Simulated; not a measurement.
Geometry optimisation, UKS PBE0/6-31G*.

Input file:

```yaml
crystal:
  periodic: [false, false, false]
  atoms:
    - { symbol: Al, position_ang: [0.0, 0.0, 0.0] }
    - { symbol: H, position_ang: [0.0, 0.0, 1.81] }
    - { symbol: O, position_ang: [1.5415, 0.0, -0.89] }
    - { symbol: H, position_ang: [1.8414, -0.9519, -1.0449] }
    - { symbol: H, position_ang: [-1.351, 0.0, -0.78] }
    - { symbol: "N", position_ang: [0.0, 0.0, 3.17] }
    - { symbol: H, position_ang: [-0.496, -0.7725, 3.7] }
    - { symbol: H, position_ang: [0.496, 0.7725, 3.7] }
magnetization:
  spin_polarized: true
  initial_magnetization: 1
basis:
  gaussian: { orbitals: "6-31G*" }
hamiltonian:
  xc: pbe0
relax:
  f_tol: 0.15
  max_steps: 25
  restrain:
    - { distance: [1, 5], at: 2.26, k: 30.0 }
    - { distance: [0, 1], at: 1.56, k: 30.0 }
```

Command:

```bash
$ dft run input.yaml --threads 1 --pin off --max-ram 2048MiB --backend cpu --events-out ev --progress --plain --runs-dir out
```

Problem. Where does it end, and by what steps?

Solution. The run ended unconverged. The restraints hold the end off the free minimum. After 24 steps the energy has fallen by 2.294 eV (the restraints' own energy left out); H2 moved furthest, 1.71 Å. Joined: Al1–N6 (3.17 → 1.94 Å).

```
step  energy less start (eV)  largest force component (eV/Å)  accepted
   0                  0.0000                           3.535       yes
   1                  0.4471                           1.893       yes
   2                  0.3140                           2.066       yes
   3                 -0.3817                           1.477       yes
   4                 -0.7308                           0.515       yes
   5                 -0.7774                           0.413       yes
   6                 -0.7981                           0.967       yes
   7                 -0.8866                           0.593       yes
   8                 -0.9806                           0.429       yes
   9                 -0.9952                           0.359       yes
  10                 -0.9243                           1.719        no
  11                 -1.0070                           0.437       yes
  12                 -1.0103                           0.385       yes
  13                 -1.0248                           0.492       yes
  14                 -1.0177                           1.060        no
  15                 -1.0428                           0.379       yes
  16                 -1.0735                           0.398       yes
  17                 -1.1351                           0.381       yes
  18                 -1.2752                           0.754       yes
  19                 -1.5441                           0.793       yes
  20                 -1.9513                           1.114       yes
  21                 -2.1275                           2.699       yes
  22                 -2.2264                           1.201       yes
  23                 -2.2943                           0.905       yes
  24                 -2.2942                           0.909       yes
```

```xyz
8
Properties=species:S:1:pos:R:3
Al -0.139 -0.227 0.581
H -0.023 -1.637 1.316
O 1.244 0.181 -0.387
H 2.115 -0.211 -0.270
H -1.561 0.123 -0.008
N 0.080 0.323 2.423
H -0.652 0.100 3.097
H 0.968 0.397 2.913
```

The run took 76 s on 1 thread of Arm Neoverse V1, on a shared host, peak memory 0.14 GiB.
